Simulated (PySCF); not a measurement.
Species: C₅H₇O (doublet state).
Structure used (GFN2-xTB), in Å, numbered top down from 1:
```
atom  x, y, z in Å
C1     2.2045    0.5357    0.1851
C2     0.8454    0.4059    0.5770
O3     0.4501    0.7633    1.6913
C4    -0.0847   -0.1847   -0.4245
C5    -1.2249   -1.0296    0.0982
C6    -1.5087    0.3244   -0.4370
H7     2.9134    0.9577    0.8759
H8     2.5490    0.2253   -0.7844
H9     0.3623   -0.4647   -1.3688
H10   -1.2613   -1.1653    1.1686
H11   -1.5131   -1.8958   -0.4773
H12   -1.9995    0.4215   -1.3932
H13   -1.7369    1.1067    0.2713
```

The hyperfine couplings belong to this conformer and change with its torsions.

As a line formula: `[CH2]C(=O)C1CC1` [radical].

Computed, not measured: UKS B3LYP, pcH-1 on C H O, non-relativistic, mean-field spin-orbit, GIAO in PySCF. The structure is a single GFN2-xTB conformer in the gas phase; no vibrational or solvent corrections. A GFN2-xTB geometry isn't a minimum of the functional, and hyperfine couplings can be far from their values at a DFT geometry. Stability of the SCF solution: not tested.

(1) Predict the first-order ENDOR lines of H8, H7, H10/H13, H11/H12 and H9 under fast tumbling at B = 340.3 mT (X band).

(2) Which pairs are centred on the nuclear Larmor frequency, and which on half the coupling?

Answers

(1) For S = 1/2 in fast tumbling each set of equivalent nuclei gives two lines, ν± = |νn ± a/2| to first order, with νn = g_N μN B/h and μN/h = 7.62259 MHz/T.

```csv
nuclei,isotope,g_N,νn (MHz),a_iso (MHz),lower line (MHz),upper line (MHz)
H8,1H,5.5857,14.49,-53.55,12.28,41.26
H7,1H,5.5857,14.49,-52.89,11.96,40.94
H10/H13,1H,5.5857,14.49,2.11,13.44,15.54
H11/H12,1H,5.5857,14.49,-1.36,13.81,15.17
H9,1H,5.5857,14.49,-0.53,14.22,14.76
```

(2) Centred on νn, since |a| < 2νn: H10/H13, H11/H12 and H9. Centred on |a|/2 and split by 2νn: H8 and H7.

H7 and H8 aren't averaged: C1 is flat or nearly so (angle sum 360°), and its turn about the short C1–C2 bond (1.42 Å) is taken as slow.

The Mulliken spin populations are largest on C1 (+0.90), O3 (+0.30) and C2 (-0.13). The angles at C1 add up to 360.0°, so it is planar; its axial dipolar tensor and the negative couplings of its protons fit spin in a p orbital normal to that plane.

Time: 31 s of wall time (grids of density and orbitals included); peak memory 0.80 GiB. Hardware: an Arm Neoverse V2 with one thread, on a shared host.
